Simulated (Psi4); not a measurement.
# C2H2S (ethynethiol): SVWN-RPA/DZP (Cholesky decomposition, Cartesian functions)

Aim: the energy change on altering one bond length of C2H2S (ethynethiol) at SVWN-RPA/DZP (Cholesky decomposition, Cartesian functions), from 2 runs. 

The calculation is run with Psi4 1.11.

7 further runs of the same task are left out: 2 that didn't finish, 5 set aside as unsound or not needed.

## (1) The molecule

The species is C2H2S (5 atoms), meant as a singlet with charge 0. As SMILES, `C#CS`. The shape is that of a PBE0-D4/def2-TZVP optimisation.

Bond lengths: C1–C2 1.204 Å, C2–S3 1.679 Å, C1–H4 1.064 Å, S3–H5 1.346 Å. Angles: C1–C2–S3 175.2°, C2–C1–H4 179.3°, C2–S3–H5 96.7°.

## (2) The energy at SVWN-RPA/DZP (Cholesky decomposition, Cartesian functions)

Input file input.inp:

```
memory 1600 mb

molecule {
  0 1
  C     -1.196800    -0.342000     0.001900
  C      0.000700    -0.223700     0.026100
  S      1.678900    -0.197600     0.083400
  H     -2.256800    -0.433400    -0.021800
  H      1.823900     1.123100    -0.131000
}

set {
  scf_type cd
}

E, wfn = energy("svwn/DZP", return_wfn=True)
print_variables()
```

Started as:

```
$ psi4 input.inp input.out -n 1
```

input.out:

```text
[...]
  Running in c1 symmetry.
[...]
  Nuclear repulsion =   78.999381575899974
[...]
  Multiplicity = 1
[...]
  Nalpha       = 15
  Nbeta        = 15
[...]
    Number of basis functions: 66
[...]
   @RKS iter   1:  -473.63687722321680    7.68877e-02   1.17311e-02 DIIS/ADIIS
[...]
   @RKS iter  10:  -474.01294464335172   -2.44000e-09   2.45954e-07 DIIS
[...]
    Orbital Energies [Eh]
    ---------------------
    Doubly Occupied:
       1A    -87.827323     2A     -9.857672     3A     -9.834327
       4A     -7.704696     5A     -5.761809     6A     -5.757136
       7A     -5.749043     8A     -0.767712     9A     -0.671974
      10A     -0.509538    11A     -0.462296    12A     -0.384312
      13A     -0.328360    14A     -0.276732    15A     -0.231379
[...]
  @RKS Final Energy:  -474.01294464335172
   => Energetics <=
    Nuclear Repulsion Energy =             78.9993815758999745
    One-Electron Energy =                -809.3908121974650385
    Two-Electron Energy =                 291.9848922716376478
    DFT Exchange-Correlation Energy =     -35.6064062934242713
    Empirical Dispersion Energy =           0.0000000000000000
    VV10 Nonlocal Energy =                  0.0000000000000000
    Total Energy =                       -474.0129446433517160
[...]
 Multipole Moments:
 ------------------------------------------------------------------------------------
     Multipole            Electronic (a.u.)      Nuclear  (a.u.)        Total (a.u.)
 ------------------------------------------------------------------------------------
 L = 1.  Multiply by 2.5417464519 to convert [e a0] to [Debye]
 Dipole X            :          1.6678445           -1.6366175            0.0312270
 Dipole Y            :         -0.6349575            1.0482953            0.4133378
 Dipole Z            :          0.1668293           -0.2344416           -0.0676123
 Magnitude           :                                                    0.4199937
[...]
```

It took 2.9 s on 1 thread of Intel Xeon Platinum 8488C (Sapphire Rapids), shared host; peak memory 0.25 GiB.

## (3) The distorted shape at the same level

Input file c2h2s.json:

```json
{
  "schema_name": "qcschema_input",
  "schema_version": 1,
  "molecule": {
    "schema_name": "qcschema_molecule",
    "schema_version": 2,
    "symbols": ["C", "C", "S", "H", "H"],
    "geometry": [-2.03530118, -0.62392898, 0.00816362, 0.00132281, -0.42273173, 0.04932185, 3.17266119, -0.37340988, 0.15760316, -4.03841087, -0.79664995, -0.03662289, 3.44667148, 2.12235141, -0.24755412],
    "molecular_charge": 0,
    "molecular_multiplicity": 1
  },
  "driver": "energy",
  "model": {
    "method": "svwn",
    "basis": "DZP"
  },
  "keywords": {
    "scf_type": "cd"
  }
}
```

Started as:

```
$ psi4 --qcschema c2h2s.json -n 1 --memory 1600MB
```

stdout:

```text
[...]
  Running in c1 symmetry.
[...]
  Nuclear repulsion =   81.708488848919458
[...]
  Multiplicity = 1
[...]
  Nalpha       = 15
  Nbeta        = 15
[...]
    Number of basis functions: 66
[...]
   @RKS iter   1:  -473.52408698630387    2.60486e-01   1.29408e-02 ADIIS/DIIS
[...]
   @RKS iter   9:  -473.96616173115729   -3.82215e-07   7.66943e-07 DIIS
[...]
    Orbital Energies [Eh]
    ---------------------
    Doubly Occupied:
       1A    -87.819016     2A     -9.837423     3A     -9.813097
       4A     -7.696838     5A     -5.753959     6A     -5.749318
       7A     -5.740985     8A     -0.766753     9A     -0.687101
      10A     -0.499731    11A     -0.461635    12A     -0.381423
      13A     -0.337242    14A     -0.293211    15A     -0.235600
[...]
  @RKS Final Energy:  -473.96616173115729
   => Energetics <=
    Nuclear Repulsion Energy =             81.7084888489194583
    One-Electron Energy =                -814.7306280719615188
    Two-Electron Energy =                 294.7895152264175636
    DFT Exchange-Correlation Energy =     -35.7335377345328453
    Empirical Dispersion Energy =           0.0000000000000000
    VV10 Nonlocal Energy =                  0.0000000000000000
    Total Energy =                       -473.9661617311572854
[...]
 Multipole Moments:
 ------------------------------------------------------------------------------------
     Multipole            Electronic (a.u.)      Nuclear  (a.u.)        Total (a.u.)
 ------------------------------------------------------------------------------------
 L = 1.  Multiply by 2.5417464519 to convert [e a0] to [Debye]
 Dipole X            :          1.5089993           -1.5754221           -0.0664228
 Dipole Y            :         -0.6476931            1.0543405            0.4066474
 Dipole Z            :          0.1631121           -0.2332051           -0.0700929
 Magnitude           :                                                    0.4179559
[...]
```

The result, in JSON:

```text
{
 "driver": "energy",
 "model": {
  "method": "svwn",
  "basis": "DZP"
 },
 "success": true,
 "return_result": -473.9661617311573,
 "properties": {
  "calcinfo_nbasis": 66,
  "calcinfo_nmo": 66,
  "calcinfo_nalpha": 15,
  "calcinfo_nbeta": 15,
  "calcinfo_natom": 5,
  "nuclear_repulsion_energy": 81.70848884891946,
  "return_energy": -473.9661617311573,
  "scf_one_electron_energy": -814.7306280719615,
  "scf_two_electron_energy": 294.78951522641756,
  "scf_xc_energy": -35.733537734532845,
  "scf_dipole_moment": [-0.06642279535907125, 0.40664739296949703, -0.07009294692643711],
  "scf_total_energy": -473.9661617311573,
  "scf_iterations": 9
 }
}
```

Run time: 2.8 s. Hardware: 1 thread of Intel Xeon Platinum 8488C (Sapphire Rapids), shared host; peak memory 0.25 GiB.

## (4) Outcome

Level: SVWN-RPA/DZP (Cholesky decomposition, Cartesian functions).

| quantity | value |
| --- | --- |
| first shape: total energy | -474.01294 Eh |
| first shape: dipole moment | 1.07 D |
| first shape: HOMO energy | -6.30 eV |
| first shape: LUMO energy | -1.63 eV |
| first shape: HOMO–LUMO gap | 4.67 eV |
| distorted shape: total energy | -473.96616 Eh |
| distorted shape: dipole moment | 1.06 D |
| distorted shape: HOMO energy | -6.41 eV |
| distorted shape: LUMO energy | -1.20 eV |
| distorted shape: HOMO–LUMO gap | 5.21 eV |
| energy change with the C1–C2 bond shortened from 1.204 to 1.083 Å | 1.273 eV |

What this shows: With the C1–C2 bond shortened from 1.204 to 1.083 Å the energy rises by 1.27 eV (123 kJ/mol). The first shape isn't relaxed at this level, so the change isn't measured from a minimum.
